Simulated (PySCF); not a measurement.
## Structure revision by computed shifts

A compound C₅H₁₀ gives the data below (simulated from a calculation) and was assigned the structure `C1CCCC1`.

$^{13}$C{$^{1}$H} NMR (computed): δ 15.7 (CH3, 2C), 15.0 (CH2), 12.8 (CH, 2C).

$^{1}$H NMR (500 MHz, computed): δ 1.10 (m, 6H), 0.71 (m, 2H), 0.64 (m, 1H), -0.48 (m, 1H).

A single conformation, no solvent, averaged over atoms made equivalent by symmetry, fast rotation or ring inversion, relativity neglected. GFN2-xTB structure; shieldings: GIAO PBE0/pcSseg-1; B3LYP/pcJ-1 coupling constants (without the spin–dipole term); PySCF 2.14.

References, each an isolated molecule treated in the same way: $^{1}$H (σref 31.72), $^{13}$C (σref 186.93) vs TMS.

(1) Compare with the shifts computed for the proposed structure, pairing carbons in order of shift.

(2) Which isomer fits?

## Answers

(1) Atom-mapped SMILES (the numbers label the heavy atoms): `[CH2:1]1[CH2:2][CH2:3][CH2:4][CH2:5]1`; H(Xn) means a hydrogen on atom n.

```
atom  computed for proposal  given list  difference
  C1                   28.9        15.7       +13.2
  C2                   28.9        15.7       +13.2
  C3                   28.9        15.0       +13.9
  C4                   28.9        12.8       +16.1
  C5                   28.9        12.8       +16.1
```

The rms difference is 14.5 ppm and the largest +16.1 ppm at C4 (sp3 CH2 in a ring). The proposal also would give 1 carbon signal, not 3. The carbon types in order of shift don't match either: CH2, CH2, CH2, CH2, CH2 for the proposal against CH3, CH3, CH2, CH, CH in the data. The proposal doesn't fit.

(2) `InChI=1S/C5H10/c1-4-3-5(4)2/h4-5H,3H2,1-2H3/t4-,5+`.

- Carbon types of the structure: 2 × CH, 1 × CH2, 2 × CH3, which accounts for all hydrogens.
- δC 15.7: methyl carbon; a saturated carbon with 1 carbon neighbour and no heteroatom attached.
- δC 15.0, 12.8: three-membered-ring carbon; carbons of three-membered rings are unusually shielded.
- δH 1.10: hydrogen on a methyl carbon; far from electronegative atoms and π systems.
- δH 0.71, 0.64, -0.48: hydrogen on a three-membered-ring carbon; cyclopropane-type protons are shielded by the ring.

This is the structure that produced the data.

Multiplet labels drop couplings under 1 Hz and merge nearly equal ones. Couplings among chemically equivalent protons are left out too, so labels in AA′BB′ or AA′XX′ sets are apparent multiplicities. Unscaled 3J(H,H) at this level run about 10 % above measured values. Shifts are as computed. Against solution values, carbons near 30 ppm lie about +3 ppm off and those near 130 ppm about +5 ppm. Of 1211 compounds with measured shifts, 218 miss one by over three times the rms of a fit or turn the order of signals round; such compounds aren't used in these exercises.

Wall-clock times with 15 atoms in the input: PBE0/pcSseg-1 NMR shielding (2 runs), 11 to 16 s each; B3LYP/pcJ-1 indirect spin-spin coupling, 28 s. They ran on one thread (processor not recorded). The times give a sense of scale, and aren't a controlled comparison.
